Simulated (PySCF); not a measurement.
# How good is the calculation?

Cartesian coordinates in Å; atom numbers follow the order of the lines, from 1:
```xyz
9

Cl    2.731    0.622   -1.024
C     1.133    0.387   -0.461
C     0.593   -0.769    0.041
C    -0.770   -0.595    0.411
C    -1.227    0.675    0.182
S    -0.006    1.685   -0.486
H     1.158   -1.696    0.135
H    -1.390   -1.387    0.831
H    -2.221    1.078    0.371
```

Published estimates (parent shift plus substituent increments) and measurements: δ 1H H9 6.92; H7 6.79; H8 6.74 ppm (estimated from measurements, as parent shift plus tabulated substituent increment; solution, not stated per compound (mostly CDCl3 or CCl4); Pretsch, Buehlmann, Badertscher, Structure Determination of Organic Compounds, 4th ed. (2009)).

[PySCF 2.14: PBE0/pcSseg-1 with gauge-including orbitals; geometry: PBE0-D3(BJ)/def2-SVP; a single conformation; in vacuum; non-relativistic]

Q: How close does the calculation come?

A: 
Reference values: estimated from measurements, as parent shift plus tabulated substituent increment (solution, not stated per compound (mostly CDCl3 or CCl4); Pretsch, Buehlmann, Badertscher, Structure Determination of Organic Compounds, 4th ed. (2009)).
```tsv
atoms	quantity	reference	computed	computed, scaled
H9	δ 1H	6.92	6.91	6.77
H7	δ 1H	6.79	6.96	6.82
H8	δ 1H	6.74	6.96	6.82
```

Computed shifts are σ(ref) − σ with the named reference compound (TMS for H and C) calculated as an isolated molecule at the same level. The measured values may be among those fitted. Scaled to experiment by linear calibration (H and C: mostly CDCl3 data, vs TMS): 1H: δ = 29.91 − 0.950σ (rms 0.21 ppm, 511 shifts, 0.22 ppm with the 3 outliers that the fit left out). A few per cent of atoms miss by over 2 rms, more outside the fitted compound classes.

Q: How far are the unscaled 1H shifts from the references?

A: Mean signed difference +0.13 ppm, mean absolute 0.13 ppm over 3 comparisons; the largest is +0.22 ppm at H8 (hydrogen on an aromatic CH).

3 of the 6 published NMR values on file for this molecule are compared.

Timing: the PBE0/pcSseg-1 NMR shielding run behind this (9 atoms in its input) took 11 s of wall time on one thread of Arm Neoverse V2, with a peak memory of 0.66 GiB. The host was shared with other jobs, which can slow a run.
